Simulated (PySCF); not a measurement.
**CH3O (SMILES [CH2]O): UB3LYP/6-31G(d) (spherical functions)**

Aim: the vertical ionisation energy of CH3O at UB3LYP/6-31G* (spherical functions), from 2 runs. 

The results are computed with PySCF 2.14.0.

4 further runs of the same task are left out: 4 set aside as unsound or not needed. Runs told in other sessions of the task aren't counted.

## 1. Starting point

The species is CH3O (5 atoms), meant as a doublet with charge 0. SMILES: `[CH2]O`. Geometry: relaxed at PBE0-D4/def2-TZVP. This is one conformer, not always the lowest.

Bond lengths: C1–O2 1.357 Å, C1–H3 1.080 Å, C1–H4 1.084 Å, O2–H5 0.960 Å. Angles: C1–O2–H5 109.6°, O2–C1–H3 113.9°, O2–C1–H4 119.2°, H3–C1–H4 121.2°.

## 2. The energy at UB3LYP/6-31G(d) (spherical functions)

Input file input.py:

```python
from pyscf import gto, dft

mol = gto.M(
    atom='''
C     -0.327200    -0.313600     0.020200
O      0.269400     0.900700     0.120200
H     -1.375200    -0.266500    -0.236200
H      0.274300    -1.179600    -0.230000
H      1.208500     0.785300     0.284400
''',
    max_memory=1860,
    verbose=3,
    spin=1,
    basis='6-31g*',
)

ks = dft.UKS(mol, xc='b3lyp')
ks.conv_tol = 1e-10
ks.grids.level = 5
ks.kernel()
if not ks.converged:
    ks = ks.newton().run(ks.mo_coeff, ks.mo_occ)

e_tot = ks.e_tot
print('E = %.10f Eh' % e_tot)
```

On the command line:

```bash
$ OMP_NUM_THREADS=1 python input.py
```

The log of the run:

```text
converged SCF energy = -115.049507939873  <S^2> = 0.753124  2S+1 = 2.0031216
E = -115.0495079399 Eh
```

It took 7.8 s on 1 thread of Intel Xeon Platinum 8259CL at 2.50GHz (Skylake/Cascade Lake), shared host; peak memory 0.24 GiB.

## 3. The singlet cation

Input file input.py:

```python
from pyscf import gto, dft

molecule = gto.M(
    atom='''
C       -0.327200      -0.313600       0.020200
O        0.269400       0.900700       0.120200
H       -1.375200      -0.266500      -0.236200
H        0.274300      -1.179600      -0.230000
H        1.208500       0.785300       0.284400
''',
    verbose=3,
    charge=1,
    basis='6-31g*',
    max_memory=1860,
    spin=0,
)

mf = dft.RKS(molecule, xc='b3lyp')
mf.grids.level = 5
mf.conv_tol = 1e-10
mf.kernel()
if not mf.converged:
    mf = mf.newton().run(mf.mo_coeff, mf.mo_occ)

e_tot = mf.e_tot
print('E(%s) = %.9f' % ('B3LYP', e_tot))
```

On the command line:

```bash
$ OMP_NUM_THREADS=1 python input.py
```

The log of the run:

```text
converged SCF energy = -114.760877432408
E(B3LYP) = -114.760877432
```

Run time: 4.8 s. Hardware: 1 thread of Intel Xeon Platinum 8259CL at 2.50GHz (Skylake/Cascade Lake), shared host; peak memory 0.23 GiB.

## 4. Outcome

Level: UB3LYP/6-31G* (spherical functions).

```
                                          quantity          value
                        doublet CH3O: total energy  -115.04951 Eh
                       doublet CH3O: dipole moment         1.56 D
  doublet CH3O: HOMO energy (highest over α and β)       -4.43 eV
   doublet CH3O: LUMO energy (lowest over α and β)       -0.23 eV
                                doublet CH3O: ⟨S²⟩          0.753
                      singlet cation: total energy  -114.76088 Eh
                       singlet cation: HOMO energy      -18.70 eV
                       singlet cation: LUMO energy      -11.20 eV
                     singlet cation: HOMO–LUMO gap        7.51 eV
vertical ionisation energy (to the singlet cation)       7.854 eV
```

**Reading.** Removing an electron at fixed nuclei costs 7.85 eV (758 kJ/mol).
